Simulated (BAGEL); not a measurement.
**SiF2 (SMILES F[Si]F) at FCI/STO-3G (density fitting with qzvpp-jkfit)**

Aim: the vertical ionisation energy of SiF2 at FCI/STO-3G (density fitting with qzvpp-jkfit), from 2 runs. 

The calculation is run with BAGEL 1.2.2.

**1. The molecule**

SiF2: 3 atoms, total charge 0, spin state singlet. SMILES: `F[Si]F`. The coordinates come from a GFN2-xTB relaxation.

Bond lengths: Si1–F2 1.617 Å, Si1–F3 1.616 Å. Angles: F2–Si1–F3 92.6°.

**2. A single-point energy at FCI/STO-3G (density fitting with qzvpp-jkfit)**

File calc.json:

```json
{ "bagel" : [

{
  "title" : "molecule",
  "basis" : "sto-3g",
  "df_basis" : "qzvpp-jkfit",
  "angstrom" : true,
  "geometry" : [
    { "atom" : "Si", "xyz" : [    0.004220,   -0.007680,   -0.744810 ] },
    { "atom" : "F", "xyz" : [    1.165930,   -0.017340,    0.380560 ] },
    { "atom" : "F", "xyz" : [   -1.170150,    0.025020,    0.364240 ] }
  ]
},
{
  "title" : "hf"
},
{
  "title" : "fci",
  "nstate" : 1,
  "ncore" : 7
}

]}
```

Run with:

```
$ BAGEL_NUM_THREADS=1 BAGEL calc.json > calc.out
```

Standard output:

```text
* using 1 threads per process

  ===============================================================
  ===============================================================

  *** Geometry ***

  { "atom" : "Si", "xyz" : [      0.007975,     -0.014513,     -1.407487 ] },
  { "atom" : "F", "xyz" : [      2.203288,     -0.032768,      0.719154 ] },
  { "atom" : "F", "xyz" : [     -2.211263,      0.047281,      0.688314 ] },

  Number of auxiliary basis functions:      282

  Since a DF basis is specified, we compute 2- and 3-index integrals:
    o Being stored without compression. Storage requirement is 0.001 GB

  Number of basis functions:       19
  Number of electrons      :       32

    * METHOD: MOLECULE                             0.04

  *** RHF ***

  === Nuclear Repulsion ===
   100.8382291270

      * DIIS with orbital gradients will be used.

  === RHF iteration (sto-3g) ===
      0       -481.59542236          0.02457593           0.00
      1       -481.68164154          0.00711445           0.00
      2       -481.68696159          0.00103977           0.00
      3       -481.68731424          0.00027934           0.00
      4       -481.68733638          0.00006405           0.00
      5       -481.68733719          0.00001093           0.00
      6       -481.68733721          0.00000137           0.00
      7       -481.68733721          0.00000034           0.00
      8       -481.68733721          0.00000013           0.00
      9       -481.68733721          0.00000002           0.00
     10       -481.68733721          0.00000000           0.00
    * SCF iteration converged.

    * Permanent dipole moment:
           (   -0.001074,     0.005407,     0.527768) a.u.

    * METHOD: HF                                   0.05

  ---------------------------
        FCI calculation
  ---------------------------

  Performs exactly the same way as Knowles & Handy 1984 CPL

  o alpha-beta strings
      length:           440
  o size of the space
      determinant space:  48400
      spin-adapted space: 15730

  o single displacement lists (alpha)
      length:          7920
  o single displacement lists (beta)
      length:          7920

     guess   0:   closed 111111111...         open ............

  === FCI iteration ===

      0  0      -481.68733721     1.65e-03      0.06
      1  0      -481.75882670     9.11e-04      0.06
      2  0      -481.77476788     4.47e-04      0.06
      3  0      -481.77796573     2.56e-04      0.06
      4  0      -481.77881321     1.21e-04      0.06
      5  0      -481.77901850     6.15e-05      0.06
      6  0      -481.77907172     2.50e-05      0.06
      7  0      -481.77908280     1.20e-05      0.06
      8  0      -481.77908477     5.25e-06      0.06
      9  0      -481.77908519     2.16e-06      0.06
     10  0      -481.77908526     1.13e-06      0.06
     11  0      -481.77908528     6.23e-07      0.06
     12  0      -481.77908528     2.79e-07      0.06
     13  0      -481.77908528     1.23e-07      0.06
     14  0      -481.77908528     5.41e-08      0.06
     15  0      -481.77908528     2.19e-08      0.06
     16  0      -481.77908528     8.68e-09      0.06
     17  0      -481.77908528     3.36e-09      0.06
     18  0      -481.77908528     1.30e-09      0.06
     19  0      -481.77908528     5.34e-10      0.06
    ** throwing out 1 trial vectors **
     20  0      -481.77908528     2.15e-10      0.06
    ** throwing out 1 trial vectors **
     21  0 *    -481.77908528     9.00e-11      0.06

     * ci vector, state   0, <S^2> = -0.0000
       222222222...     0.9550341937
       22222a222b..    -0.0782355211
       22222b222a..    -0.0782355211
       22222222..2.    -0.0750446945
       22222222.2..    -0.0744018384
       22222.2222..    -0.0506138864
       222222.222..    -0.0505791412

    * METHOD: FCI                                  1.29

  ===============================================================
```

Wall time 1.5 s (1 thread of Arm Neoverse V2, shared host); peak memory 0.12 GiB.

**3. The doublet cation, same level**

File job.json:

```json
{ "bagel" : [

{
  "title" : "molecule",
  "basis" : "sto-3g",
  "df_basis" : "qzvpp-jkfit",
  "angstrom" : true,
  "geometry" : [
    { "atom" : "Si", "xyz" : [       0.004220,      -0.007680,      -0.744810 ] },
    { "atom" : "F", "xyz" : [       1.165930,      -0.017340,       0.380560 ] },
    { "atom" : "F", "xyz" : [      -1.170150,       0.025020,       0.364240 ] }
  ]
},

{ "title" : "hf", "charge" : 2 },

{ "title" : "fci", "nstate" : 1, "charge" : 1, "ncore" : 7, "nspin" : 1 }

]}
```

Run with:

```
$ BAGEL_NUM_THREADS=1 BAGEL job.json > job.out
```

Standard output:

```text
* using 1 threads per process

  ===============================================================
  ===============================================================

  *** Geometry ***

  { "atom" : "Si", "xyz" : [      0.007975,     -0.014513,     -1.407487 ] },
  { "atom" : "F", "xyz" : [      2.203288,     -0.032768,      0.719154 ] },
  { "atom" : "F", "xyz" : [     -2.211263,      0.047281,      0.688314 ] },

  Number of auxiliary basis functions:      282

  Since a DF basis is specified, we compute 2- and 3-index integrals:
    o Being stored without compression. Storage requirement is 0.001 GB

  Number of basis functions:       19
  Number of electrons      :       32

    * METHOD: MOLECULE                             0.04

  *** RHF ***

  === Nuclear Repulsion ===
   100.8382291270

      * DIIS with orbital gradients will be used.

  === RHF iteration (sto-3g) ===
      0       -480.54621940          0.03808854           0.00
      1       -480.62852628          0.03917376           0.00
      2       -480.75122333          0.00336351           0.00
      3       -480.75406551          0.00125231           0.00
      4       -480.75455820          0.00029992           0.00
      5       -480.75458618          0.00009707           0.00
      6       -480.75458900          0.00005518           0.00
      7       -480.75458989          0.00003047           0.00
      8       -480.75459025          0.00001219           0.00
      9       -480.75459028          0.00000590           0.00
     10       -480.75459029          0.00000087           0.00
     11       -480.75459029          0.00000044           0.00
     12       -480.75459029          0.00000016           0.00
     13       -480.75459029          0.00000010           0.00
     14       -480.75459029          0.00000007           0.00
     15       -480.75459029          0.00000003           0.00
     16       -480.75459029          0.00000002           0.00
     17       -480.75459029          0.00000001           0.00
     18       -480.75459029          0.00000001           0.00
    * SCF iteration converged.

    * Permanent dipole moment:
           (   -0.015394,     0.025744,     2.494406) a.u.

    * METHOD: HF                                   0.07

  ---------------------------
        FCI calculation
  ---------------------------

  Performs exactly the same way as Knowles & Handy 1984 CPL

  o alpha-beta strings
      length:           715
  o size of the space
      determinant space:  108900
      spin-adapted space: 56628

  o single displacement lists (alpha)
      length:          7920
  o single displacement lists (beta)
      length:         19800

     guess   0:   closed 11111111....         open ........1...

  === FCI iteration ===

      0  0      -481.42214908     1.24e-03      0.13
      1  0      -481.51365631     7.58e-04      0.13
      2  0      -481.54270646     4.18e-04      0.13
      3  0      -481.54967315     2.70e-04      0.13
      4  0      -481.55248105     1.61e-04      0.13
      5  0      -481.55336417     8.80e-05      0.13
      6  0      -481.55362681     4.62e-05      0.13
      7  0      -481.55369750     2.59e-05      0.13
      8  0      -481.55371611     1.49e-05      0.13
      9  0      -481.55372281     9.38e-06      0.13
     10  0      -481.55372616     5.71e-06      0.13
     11  0      -481.55372725     3.52e-06      0.13
     12  0      -481.55372780     2.31e-06      0.13
     13  0      -481.55372799     1.34e-06      0.13
     14  0      -481.55372808     9.17e-07      0.13
     15  0      -481.55372811     5.40e-07      0.13
     16  0      -481.55372812     3.15e-07      0.13
     17  0      -481.55372812     1.61e-07      0.13
     18  0      -481.55372812     8.77e-08      0.13
     19  0      -481.55372812     4.42e-08      0.13
    ** throwing out 1 trial vectors **
     20  0      -481.55372812     2.35e-08      0.13
    ** throwing out 1 trial vectors **
     21  0      -481.55372812     1.55e-08      0.13
    ** throwing out 1 trial vectors **
     22  0      -481.55372812     1.31e-08      0.13
    ** throwing out 1 trial vectors **
     23  0      -481.55372812     1.10e-08      0.13
    ** throwing out 1 trial vectors **
     24  0      -481.55372812     7.30e-09      0.13
    ** throwing out 1 trial vectors **
     25  0      -481.55372812     4.89e-09      0.13
    ** throwing out 1 trial vectors **
     26  0      -481.55372812     3.07e-09      0.13
    ** throwing out 1 trial vectors **
     27  0      -481.55372812     1.80e-09      0.13
    ** throwing out 1 trial vectors **
     28  0      -481.55372812     9.09e-10      0.13
    ** throwing out 1 trial vectors **
     29  0      -481.55372812     4.99e-10      0.13
    ** throwing out 1 trial vectors **
     30  0      -481.55372812     2.83e-10      0.13
    ** throwing out 1 trial vectors **
     31  0      -481.55372812     1.52e-10      0.13
    ** throwing out 1 trial vectors **
     32  0 *    -481.55372812     7.99e-11      0.12

     * ci vector, state   0, <S^2> = 0.7500
       22222222a...    -0.9208872806
       222b2222aa..     0.1347186005
       222a2222ab..    -0.0957587149
       22222b2a2a..    -0.0859034738
       22222a2a2b..     0.0776631865
       222ba2222a..     0.0671397581
       2222222ba.a.    -0.0652629174
       2222b222a..a     0.0644891930
       2222a222b..a     0.0638417567
       2222a22b2.a.     0.0612306623
       222222ba2..a    -0.0603133231
       2222a2222...     0.0585275476
       222222aa2..b     0.0537538745
       2222222ab.a.    -0.0534605344
       222b222aaab.    -0.0523886753

    * METHOD: FCI                                  4.29

  ===============================================================
```

Wall time 4.8 s (1 thread of Arm Neoverse V2, shared host); peak memory 0.21 GiB.

**4. Summary of results**

Level: FCI/STO-3G (density fitting with qzvpp-jkfit), 7 core orbitals frozen.

```
                                          quantity          value
                        singlet SiF2: total energy  -481.77909 Eh
                      doublet cation: total energy  -481.55373 Eh
vertical ionisation energy (to the doublet cation)       6.132 eV
```

What this shows: The vertical ionisation energy comes to 6.13 eV (141 kcal/mol). In a minimal basis such a difference can be off by several eV, whatever the method.
